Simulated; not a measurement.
in.yaml

```yaml
crystal:
  periodic: [false, false, false]
  atoms:
    - {symbol: C, position_ang: [0.000000, 0.000000, -1.928467]}
    - {symbol: P, position_ang: [0.000000, 0.000000, -0.332767]}
    - {symbol: H, position_ang: [0.000000, 0.000000, 2.261233]}
basis:
  gaussian: {orbitals: 6-31G}
correlation: {method: sc_nevpt2, electrons: outside_noble_gas, active_space: {window: {electrons: 10, orbitals: 9}, shells: [{species: C, l: s, shell: 2}, {species: C, l: p, shell: 2}, {species: H, l: s, shell: 1}, {species: P, l: s, shell: 3}, {species: P, l: p, shell: 3}]}}
```

```sh
$ dft run in.yaml --threads 1 --pin off --events-out ev --progress --plain --max-ram 2393MiB
```

The program prints:

```
498 factors; integrals over basis functions are off by at most 5.8e-8 eV
mean field evaluation 1: about -10305.7628 eV, gradient 1.3e1 eV
mean field evaluation 2: about -10305.7666 eV, gradient 1.3e1 eV
mean field evaluation 4: about -10306.6188 eV, gradient 1.7e0 eV
mean field evaluation 8: about -10306.6492 eV, gradient 1.5e-1 eV
mean field evaluation 16: about -10299.4013 eV, gradient 3.8e1 eV
mean field evaluation 32: about -10299.4013 eV, gradient 3.8e1 eV
mean field -10306.64975243 eV, -378.7623923036 hartree, gradient 1.8e-6 eV, S^2 0.000000; 5 other end points of the search recorded, 0 dependent functions left out; unrestricted orbitals would lower it
reference -10306.64975243 eV, -378.7623923036 hartree; 11, 11 occupied and 13, 13 virtual orbitals, 498 factors
state -10313.77094046 eV, -379.0240911369 hartree
state -10313.77094046 eV, -379.0240911369 hartree; corrected -10314.63181761 eV, -379.0557277885 hartree
Total energy: -10314.63181761 eV, -379.0557277885 hartree
Checks for a lower state left out: starts, orbital_swaps
```

Natural occupations: 1.9895 1.9525 1.8783 1.8783 1.3366 0.6791 0.1298 0.1298 0.0261.

For the same geometry and basis full CI lies 320.1 meV lower.

Ran on 1 thread of Arm Neoverse V2, shared host: 2.7 s wall, 0.14 GiB peak host memory.
